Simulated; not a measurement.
Molecule: 3-methylpyridine, C6H7N, net charge 0, singlet state. SMILES: Cc1cccnc1
Coordinates optimised at B3LYP-D3(BJ)/def2-TZVP:
```
C
C 1 1.3935
H 2 1.0840 1 120.06
C 2 1.3858 3 120.39 1 -180.00
H 4 1.0821 2 121.08 3 0.00
C 4 1.3905 5 120.31 2 -180.00
N 6 1.3310 4 122.96 5 180.00
C 7 1.3325 6 117.63 4 0.00
H 6 1.0848 7 116.45 8 180.00
H 8 1.0862 7 116.03 6 180.00
C 1 1.5021 2 121.83 3 0.00
H 11 1.0900 1 111.14 2 180.00
H 11 1.0924 12 107.91 1 -122.17
H 11 1.0924 12 107.91 13 -115.66
```
Charge 0, spin multiplicity 1.

Wanted: enthalpy of formation at 298 K, in kcal/mol. Set-up: UHF or UKS for open shells; no spin-orbit coupling; six Cartesian d functions in 6-31G* and its kin unless marked 5d; no dispersion term unless named; non-relativistic. First-principles rows: single points at B3LYP-D3(BJ) geometries, with unscaled harmonic terms from B3LYP/6-31G* at its own minima, enthalpies of formation by atomisation with measured atoms.

```json
[
 {"species": "Cc1cccnc1", "coefficient": "+1", "E at PBE/6-31G*, Eh": "-287.22809", "E at wB97X-V/def2-TZVPD, Eh": "-287.61910", "H(298 K) - E, kcal/mol": "77.58"},
 {"species": "C atom", "coefficient": "-6", "E at PBE/6-31G*, Eh": "-37.78288", "E at wB97X-V/def2-TZVPD, Eh": "-37.84665", "H(298 K) - E, kcal/mol": "-"},
 {"species": "H atom", "coefficient": "-7", "E at PBE/6-31G*, Eh": "-0.49743", "E at wB97X-V/def2-TZVPD, Eh": "-0.50049", "H(298 K) - E, kcal/mol": "-"},
 {"species": "N atom", "coefficient": "-1", "E at PBE/6-31G*, Eh": "-54.51279", "E at wB97X-V/def2-TZVPD, Eh": "-54.58636", "H(298 K) - E, kcal/mol": "-"}
]
```

The atoms take no thermal term, since their enthalpies of formation at 0 K are used: the result is the sum of coefficient times E, plus the molecule's thermal term, plus number times (enthalpy of formation minus H(298) - H(0)) over the atoms. Measured values of the atoms (G2/97 table in ASE), kcal/mol:

```csv
atom,number,enthalpy of formation of the gas at 0 K,H(298) - H(0) of the element's standard state
C,6,169.98,0.25
H,7,51.63,1.01
N,1,112.53,1.04
```

Measured values: CRC Handbook, as tabulated in the package chemicals; they hold spin-orbit and core effects, anharmonicity.  Value to compare with, the measured value: 25.4 kcal/mol. 1 Eh = 627.5095 kcal/mol.

### Question
Compute it at each level from the table, and compare with the measured value.

### Answer

- PBE/6-31G*: the sum of coefficient times E is -2.53601 Eh, or -1591.37 kcal/mol; the thermal terms add 77.58; the atoms' measured terms add 1484.21. Result: -29.6 kcal/mol. Its error against the measured value is -55.0 kcal/mol.
- wB97X-V/def2-TZVPD: the sum of coefficient times E is -2.44941 Eh, or -1537.03 kcal/mol; the thermal terms add 77.58; the atoms' measured terms add 1484.21. Result: 24.8 kcal/mol. Its error against the measured value is -0.6 kcal/mol.
